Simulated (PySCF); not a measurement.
**One shape, several levels: triplet CHClF2**

Wanted: a comparison of 6 runs (UHF/STO-3G, UHF/3-21G, UB3LYP/6-31G*, U-r2SCAN/6-311+G**, UPBE0/6-311+G**, USCS-MP2/6-311+G**) of triplet CHClF2. 

Program for the calculation: PySCF 2.14.0.

3 further runs of the same task are left out: 3 set aside as unsound or not needed. Runs told in other sessions of the task aren't counted.

**1. The molecule**

CHClF2: 5 atoms, total charge 0, spin state triplet. As SMILES of the parent species, `FC(F)Cl`. The coordinates come from a PBE0-D4/def2-TZVP relaxation. That shape belongs to the parent species and isn't relaxed for this state.

Bond lengths: F1–C2 1.334 Å, C2–F3 1.334 Å, C2–Cl4 1.763 Å, C2–H5 1.090 Å. Angles: F1–C2–F3 108.3°, F1–C2–Cl4 109.7°, F3–C2–Cl4 109.7°, F1–C2–H5 110.0°, F3–C2–H5 110.0°, Cl4–C2–H5 109.0°.

**2. The energy at UHF/STO-3G (run 1)**

Input file input.py:

```python
from pyscf import gto, scf

mol = gto.Mole()
mol.atom = [
    ('F', (0.038900, -0.568100, 1.222300)),
    ('C', (0.109400, 0.023600, 0.028300)),
    ('F', (0.844200, -0.745900, -0.776900)),
    ('Cl', (-1.511000, 0.208900, -0.640800)),
    ('H', (0.568600, 1.007800, 0.125800)),
]
mol.charge = 0
mol.basis = 'sto-3g'
mol.max_memory = 1860
mol.spin = 2
mol.verbose = 3
mol.build()

mf = scf.UHF(mol)
mf.conv_tol = 1e-10
mf.kernel()
if not mf.converged:
    mf = mf.newton().run(mf.mo_coeff, mf.mo_occ)

etot = mf.e_tot
print('E(%s) = %.9f' % ('HF', etot))
```

Launch:

```bash
$ OMP_NUM_THREADS=1 python input.py
```

The program printed:

```text
WARN: HOMO 0.229076565197286 >= LUMO -0.420196010283928

converged SCF energy = -688.30577358748  <S^2> = 2.0041704  2S+1 = 3.002779
E(HF) = -688.305773587
```

Wall time 0.68 s (1 thread of Arm Neoverse V1, shared host); peak memory 0.094 GiB.

**3. A single-point energy at UHF/3-21G (run 2)**

Input file job.py:

```python
from pyscf import gto, scf

system = gto.M(
    atom='''
F      0.073510    -1.073553     2.309812
C      0.206736     0.044598     0.053479
F      1.595307    -1.409547    -1.468128
Cl    -2.855376     0.394764    -1.210937
H      1.074498     1.904466     0.237728
''',
    charge=0,
    max_memory=1860,
    verbose=3,
    unit='bohr',
    basis='3-21g',
    spin=2,
)

hf = scf.UHF(system)
hf.conv_tol = 1e-10
hf.kernel()
if not hf.converged:
    hf = hf.newton().run(hf.mo_coeff, hf.mo_occ)

energy = hf.e_tot
print('E(%s) = %.9f' % ('HF', energy))
```

Launch:

```bash
$ OMP_NUM_THREADS=1 python job.py
```

The program printed:

```text
WARN: HOMO 0.148991592185801 >= LUMO -0.399784886244735

converged SCF energy = -693.034848860354  <S^2> = 2.0056609  2S+1 = 3.0037715
E(HF) = -693.034848860
```

It took 0.76 s on 1 thread of Arm Neoverse V1, shared host; peak memory 0.097 GiB.

Runs 3 to 5 aren't shown in full; the table further down has their settings and results.

**4. A single-point energy at USCS-MP2/6-311+G(d,p) (run 6)**

Input file run.py:

```python
from pyscf import gto, mp

mol = gto.M(
    atom='''
F    0.038900  -0.568100   1.222300
C    0.109400   0.023600   0.028300
F    0.844200  -0.745900  -0.776900
Cl  -1.511000   0.208900  -0.640800
H    0.568600   1.007800   0.125800
''',
    spin=2,
    verbose=3,
    basis='6-311+g**',
    max_memory=1860,
)

myscf = mol.UHF()
myscf.conv_tol = 1e-10
myscf.kernel()
if not myscf.converged:
    myscf = myscf.newton().run(myscf.mo_coeff, myscf.mo_occ)

pt = mp.MP2(myscf, frozen=8).run()
e_tot = myscf.e_tot + 1.2 * pt.e_corr_os + pt.e_corr_ss / 3
print('E(%s) = %.9f' % ('SCS-MP2', e_tot))
```

Launch:

```bash
$ OMP_NUM_THREADS=1 python run.py
```

The program printed:

```text
WARN: HOMO 0.0737742964822337 >= LUMO -0.396990078783683

WARN: HOMO -0.157588939203721 >= LUMO -0.384957849999225

WARN: HOMO -0.119951900040334 >= LUMO -0.258719448951268

WARN: HOMO -0.136051185887936 >= LUMO -0.200078074875492

WARN: HOMO -0.146745922958431 >= LUMO -0.173283432997394

converged SCF energy = -696.637750526684  <S^2> = 2.013708  2S+1 = 3.0091248
E(UMP2) = -697.309904220963  E_corr = -0.672153694279413
E(SCS-UMP2) = -697.286370232847  E_corr = -0.648619706163492
E(SCS-MP2) = -697.286370233
```

Wall time 6.3 s (1 thread of Arm Neoverse V1, shared host); peak memory 0.28 GiB.

**5. All runs side by side**

```tsv
run	level	integration grid	frozen core orbitals	energy (Eh)	dipole moment (D) of the reference	HOMO energy (eV)	⟨S²⟩	wall time
1	UHF/STO-3G	–	–	-688.305774	2.01	-2.57	2.004	0.68 s
2	UHF/3-21G	–	–	-693.034849	2.34	-5.68	2.006	0.76 s
3	UB3LYP/6-31G* (spherical functions)	5	–	-698.289295	1.18	-1.87	2.003	21 s
4	U-r2SCAN/6-311+G**	5	–	-698.271341	1.23	-1.85	2.005	85 s
5	UPBE0/6-311+G**	5	–	-698.018518	1.30	-2.74	2.004	43 s
6	USCS-MP2/6-311+G**	–	8	-697.286370	1.80	-5.86	2.014	6.3 s
```

**6. Results**

| quantity | value |
| --- | --- |
| run 6: total energy | -697.28637 Eh |
| run 6: dipole moment (Hartree–Fock density) | 1.80 D |
| run 6: HOMO energy (Hartree–Fock orbitals) (highest over α and β) | -5.86 eV |
| run 6: LUMO energy (Hartree–Fock orbitals) (lowest over α and β) | -2.28 eV |
| run 6: correlation energy (8 core orbitals frozen) | -648.6 mEh |
| run 6: ⟨S²⟩ of the reference determinant | 2.014 |

In words: Over runs 1, 2, 3, 4, 5 the dipole moment (its size) runs from 1.18 D (UB3LYP/6-31G*) to 2.34 D (UHF/3-21G). The two ends differ in method and basis. Totals of different functionals can't be ranked against each other. In run 1 the basis is minimal, so the values are rough. All runs together took 2.6 min, the longest 85 s.
